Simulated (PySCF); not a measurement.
PySCF job for CN, SMILES [C]#N (connectivity only; charge and spin as stated), charge -1, multiplicity 1, PBE0/def2-TZVPD. Geometry optimised at PBE0-D3(BJ)/def2-TZVPD.

```python
import numpy as np
from pyscf import gto, scf, dft, lo
from pyscf.data import radii
from pyscf.prop.polarizability import rks as pol

mol = gto.M(
    atom='''
    C     0.00000000    0.00000000   -0.62982357
    N     0.00000000    0.00000000    0.53984878
    ''',
    basis='def2-TZVPD',
    charge=-1,
    spin=0,
    symmetry=True,
    symmetry_subgroup='C2v',
    max_memory=1600,
    verbose=4,
)
mf = dft.RKS(mol, xc='pbe0').density_fit(auxbasis='def2-universal-jkfit')
mf.grids.level = 3
mf.conv_tol = 1e-10
mf.max_cycle = 100
mf.kernel()
mf.analyze()

# [left out here: the lines that compute and print the populations, bond orders and multipoles]
```

Log of the run:

```
PySCF version 2.14.0

[INPUT] verbose = 4
[INPUT] num. atoms = 2
[INPUT] num. electrons = 14
[INPUT] charge = -1
[INPUT] spin (= nelec alpha-beta = 2S) = 0
[INPUT] symmetry True subgroup C2v
[INPUT] Mole.unit = angstrom
[INPUT] Symbol           X                Y                Z      unit          X                Y                Z       unit  Magmom
[INPUT]  1 C      0.000000000000   0.000000000000  -0.629823570000 AA    0.000000000000   0.000000000000  -1.190194054096 Bohr   0.0
[INPUT]  2 N      0.000000000000   0.000000000000   0.539848780000 AA    0.000000000000   0.000000000000   1.020166342881 Bohr   0.0

nuclear repulsion = 19.0014262187526
point group symmetry = Coov, use subgroup C2v
symmetry origin: [0.00000000e+00 0.00000000e+00 5.81454187e-09]
symmetry axis x: [1. 0. 0.]
symmetry axis y: [0. 1. 0.]
symmetry axis z: [0. 0. 1.]
num. orbitals of irrep A1 = 34
num. orbitals of irrep A2 = 8
num. orbitals of irrep B1 = 16
num. orbitals of irrep B2 = 16
number of shells = 26
number of NR pGTOs = 104
number of NR cGTOs = 74
basis = def2-TZVPD
ecp = {}


[settings echo left out]
init E= -92.7451083227823
HOMO (A1) = -0.316399124843301  LUMO (B1) = -0.0142897569992476  gap/eV = 8.22081
cycle= 1 E= -92.7183158915338  delta_E= 0.0268  |g|= 0.421  |ddm|= 1.21
HOMO (A1) = 0.050742432957783  LUMO (A1) = 0.232083484592586  gap/eV = 4.93454
cycle= 2 E= -92.6573844763708  delta_E= 0.0609  |g|= 0.696  |ddm|= 3.14
HOMO (A1) = -0.0235496481455968  LUMO (A1) = 0.223998076036793  gap/eV = 6.73612
cycle= 3 E= -92.7699170493084  delta_E= -0.113  |g|= 0.155  |ddm|= 2.17
HOMO (A1) = -0.0479979061473657  LUMO (A1) = 0.217652213264451  gap/eV = 7.22871
cycle= 4 E= -92.7756625893606  delta_E= -0.00575  |g|= 0.0233  |ddm|= 0.126
HOMO (A1) = -0.048839471788277  LUMO (A1) = 0.216993714007074  gap/eV = 7.23369
cycle= 5 E= -92.7757820789656  delta_E= -0.000119  |g|= 0.00164  |ddm|= 0.0219
HOMO (A1) = -0.0487882546416643  LUMO (A1) = 0.217015241779102  gap/eV = 7.23288
cycle= 6 E= -92.7757828039128  delta_E= -7.25e-07  |g|= 0.000235  |ddm|= 0.00362
HOMO (A1) = -0.0488578099255648  LUMO (A1) = 0.216991518421565  gap/eV = 7.23413
cycle= 7 E= -92.7757828174513  delta_E= -1.35e-08  |g|= 3.67e-05  |ddm|= 0.000798
HOMO (A1) = -0.0488548404515257  LUMO (A1) = 0.21698999279922  gap/eV = 7.23401
cycle= 8 E= -92.7757828178193  delta_E= -3.68e-10  |g|= 4.93e-06  |ddm|= 0.000107
HOMO (A1) = -0.0488543044812886  LUMO (A1) = 0.216990068198925  gap/eV = 7.23399
cycle= 9 E= -92.7757828178264  delta_E= -7.13e-12  |g|= 1.94e-07  |ddm|= 2.28e-05
HOMO (A1) = -0.0488543692773149  LUMO (A1) = 0.216990030646159  gap/eV = 7.23399
Extra cycle  E= -92.7757828178267  delta_E= -2.98e-13  |g|= 1.65e-07  |ddm|= 2.6e-06
converged SCF energy = -92.7757828178267
**** SCF Summaries ****
Total Energy =                         -92.775782817826723
Nuclear Repulsion Energy =              19.001426218752627
One-electron Energy =                 -166.697969597362658
Two-electron Energy =                   54.920760560783307
Two-electron Coulomb Energy =           67.240559289687369
DFT Exchange-Correlation Energy =      -12.319798728904063
HOMO-LUMO gap [eV] =                     7.233994587572893
Wave-function symmetry = A1
occupancy for each irrep:     A1   A2   B1   B2
                               5    0    1    1
**** MO energy ****
MO #1 (A1 #1), energy= -14.100911659238 occ= 2
MO #2 (A1 #2), energy= -9.95811254454282 occ= 2
MO #3 (A1 #3), energy= -0.643385777799764 occ= 2
MO #4 (A1 #4), energy= -0.167805406952162 occ= 2
MO #5 (B1 #1), energy= -0.0831357892107625 occ= 2
MO #6 (B2 #1), energy= -0.0831357892107629 occ= 2
MO #7 (A1 #5), energy= -0.0488543692773149 occ= 2
MO #8 (A1 #6), energy= 0.216990030646159 occ= 0
MO #9 (A1 #7), energy= 0.259844012120205 occ= 0
MO #10 (B1 #2), energy= 0.290127296739069 occ= 0
MO #11 (B2 #2), energy= 0.290127296739069 occ= 0
MO #12 (A1 #8), energy= 0.373466530969004 occ= 0
MO #13 (B1 #3), energy= 0.381785742342449 occ= 0
MO #14 (B2 #3), energy= 0.38178574234244 occ= 0
MO #15 (A2 #1), energy= 0.407506025191444 occ= 0
MO #16 (A1 #9), energy= 0.407506025792131 occ= 0
MO #17 (B1 #4), energy= 0.475711891177683 occ= 0
MO #18 (B2 #4), energy= 0.475711891177683 occ= 0
MO #19 (A1 #10), energy= 0.501332881113246 occ= 0
MO #20 (A1 #11), energy= 0.57799214573528 occ= 0
MO #21 (A1 #12), energy= 0.615558571211054 occ= 0
MO #22 (A2 #2), energy= 0.61555857814625 occ= 0
MO #23 (B1 #5), energy= 0.649170880805325 occ= 0
MO #24 (B2 #5), energy= 0.649170880805324 occ= 0
MO #25 (A1 #13), energy= 0.658256997942665 occ= 0
MO #26 (A1 #14), energy= 0.816097664812077 occ= 0
MO #27 (B1 #6), energy= 0.920653563312549 occ= 0
MO #28 (B2 #6), energy= 0.920653563312519 occ= 0
MO #29 (A1 #15), energy= 1.02706309281065 occ= 0
MO #30 (A1 #16), energy= 1.05209525825153 occ= 0
MO #31 (A2 #3), energy= 1.10424738786515 occ= 0
MO #32 (A1 #17), energy= 1.10424743876516 occ= 0
MO #33 (B1 #7), energy= 1.24585781324677 occ= 0
MO #34 (B2 #7), energy= 1.24585781324677 occ= 0
MO #35 (A1 #18), energy= 1.52542046217279 occ= 0
MO #36 (A1 #19), energy= 1.64119196645951 occ= 0
MO #37 (A2 #4), energy= 1.64119208437269 occ= 0
MO #38 (A1 #20), energy= 1.77487117432117 occ= 0
MO #39 (B1 #8), energy= 1.80801936374655 occ= 0
MO #40 (B2 #8), energy= 1.80801936374655 occ= 0
MO #41 (A1 #21), energy= 1.84355421433132 occ= 0
MO #42 (B1 #9), energy= 1.85021013294365 occ= 0
MO #43 (B2 #9), energy= 1.85021013294365 occ= 0
MO #44 (A1 #22), energy= 2.26152551250084 occ= 0
MO #45 (A1 #23), energy= 2.67347665735324 occ= 0
MO #46 (B1 #10), energy= 2.68796118080818 occ= 0
MO #47 (B2 #10), energy= 2.68796118080818 occ= 0
MO #48 (B1 #11), energy= 2.95998633826507 occ= 0
MO #49 (B2 #11), energy= 2.95998633826507 occ= 0
MO #50 (A2 #5), energy= 3.07903548817177 occ= 0
MO #51 (A1 #24), energy= 3.07903572489591 occ= 0
MO #52 (B1 #12), energy= 3.34686218607318 occ= 0
MO #53 (B2 #12), energy= 3.34686218607318 occ= 0
MO #54 (A1 #25), energy= 3.35255429685226 occ= 0
MO #55 (A2 #6), energy= 3.39876360342012 occ= 0
MO #56 (A1 #26), energy= 3.39876401437775 occ= 0
MO #57 (B1 #13), energy= 3.69411605561002 occ= 0
MO #58 (B2 #13), energy= 3.69411605561002 occ= 0
MO #59 (A1 #27), energy= 3.86146412655799 occ= 0
MO #60 (B1 #14), energy= 4.24253865705702 occ= 0
MO #61 (B2 #14), energy= 4.24253865705702 occ= 0
MO #62 (A1 #28), energy= 4.29926095955257 occ= 0
MO #63 (A2 #7), energy= 4.77027585826634 occ= 0
MO #64 (A1 #29), energy= 4.77027596428394 occ= 0
MO #65 (A2 #8), energy= 4.99450096659368 occ= 0
MO #66 (A1 #30), energy= 4.9945039869957 occ= 0
MO #67 (B1 #15), energy= 5.16255701284414 occ= 0
MO #68 (B2 #15), energy= 5.16255701284414 occ= 0
MO #69 (A1 #31), energy= 5.72038265687086 occ= 0
MO #70 (B1 #16), energy= 5.74007113542846 occ= 0
MO #71 (B2 #16), energy= 5.74007113542847 occ= 0
MO #72 (A1 #32), energy= 6.04407765164918 occ= 0
MO #73 (A1 #33), energy= 22.4708427432953 occ= 0
MO #74 (A1 #34), energy= 32.4751608079482 occ= 0
 ** Mulliken pop on meta-lowdin orthogonal AOs  **
 ** Mulliken pop  **
pop of  0 C 1s            1.99991
pop of  0 C 2s            1.53930
pop of  0 C 3s            0.06307
pop of  0 C 4s            0.00680
pop of  0 C 5s            0.00247
pop of  0 C 6s            0.00090
pop of  0 C 2px           0.81200
pop of  0 C 2py           0.81200
pop of  0 C 2pz           1.22160
pop of  0 C 3px           0.00210
pop of  0 C 3py           0.00210
pop of  0 C 3pz           0.01346
pop of  0 C 4px           0.00190
pop of  0 C 4py           0.00190
pop of  0 C 4pz           0.00320
pop of  0 C 3dxy          0.00000
pop of  0 C 3dyz          0.00403
pop of  0 C 3dz^2         0.00691
pop of  0 C 3dxz          0.00403
pop of  0 C 3dx2-y2       0.00000
pop of  0 C 4dxy          0.00000
pop of  0 C 4dyz          0.00000
pop of  0 C 4dz^2         0.00011
pop of  0 C 4dxz          0.00000
pop of  0 C 4dx2-y2       0.00000
pop of  0 C 5dxy          0.00000
pop of  0 C 5dyz          0.00034
pop of  0 C 5dz^2         0.00111
pop of  0 C 5dxz          0.00034
pop of  0 C 5dx2-y2       0.00000
pop of  0 C 4f-3          0.00000
pop of  0 C 4f-2          0.00000
pop of  0 C 4f-1          0.00004
pop of  0 C 4f+0          0.00120
pop of  0 C 4f+1          0.00004
pop of  0 C 4f+2          0.00000
pop of  0 C 4f+3          0.00000
pop of  1 N 1s            1.99993
pop of  1 N 2s            1.56382
pop of  1 N 3s            0.03965
pop of  1 N 4s            0.00830
pop of  1 N 5s            0.00510
pop of  1 N 6s            0.00139
pop of  1 N 2px           1.17462
pop of  1 N 2py           1.17462
pop of  1 N 2pz           1.50276
pop of  1 N 3px           0.00188
pop of  1 N 3py           0.00188
pop of  1 N 3pz           0.00356
pop of  1 N 4px           0.00047
pop of  1 N 4py           0.00047
pop of  1 N 4pz           0.00125
pop of  1 N 3dxy          0.00000
pop of  1 N 3dyz          0.00197
pop of  1 N 3dz^2         0.01164
pop of  1 N 3dxz          0.00197
pop of  1 N 3dx2-y2       0.00000
pop of  1 N 4dxy          0.00000
pop of  1 N 4dyz          0.00018
pop of  1 N 4dz^2         0.00083
pop of  1 N 4dxz          0.00018
pop of  1 N 4dx2-y2       0.00000
pop of  1 N 5dxy          0.00000
pop of  1 N 5dyz          0.00035
pop of  1 N 5dz^2         0.00018
pop of  1 N 5dxz          0.00035
pop of  1 N 5dx2-y2       0.00000
pop of  1 N 4f-3          0.00000
pop of  1 N 4f-2          0.00000
pop of  1 N 4f-1          0.00012
pop of  1 N 4f+0          0.00153
pop of  1 N 4f+1          0.00012
pop of  1 N 4f+2          0.00000
pop of  1 N 4f+3          0.00000
 [note: PySCF takes these on meta-Lowdin orbitals]
 ** Mulliken atomic charges  **
charge of    0C =     -0.50088
charge of    1N =     -0.49912

WARN: System has nonzero charge -1; the dipole moment is origin-dependent.
Location of origin: [0. 0. 0.]

Dipole moment(X, Y, Z, Debye):  0.00000,  0.00000,  0.65373
Mulliken charges [-0.5859 -0.4141] spin [0. 0.]
lowdin charges [-0.665 -0.335] spin [0. 0.]
meta_lowdin charges [-0.5009 -0.4991] spin [0. 0.]
IAO charges [-0.4774 -0.5226] spin [0. 0.]
bond order C1-N2: Mayer 2.584, Wiberg (Lowdin) 4.063
dipole / D [0.     0.     0.6537] traceless quadrupole (Buckingham) / D A [[ 2.4604  0.      0.    ]
 [ 0.      2.4604  0.    ]
 [ 0.      0.     -4.9207]]
ESP charges [-0.566 -0.434]
Isotropic polarizability 26.9526539959
Polarizability anisotropy 10.6996437344
```

The run converged.
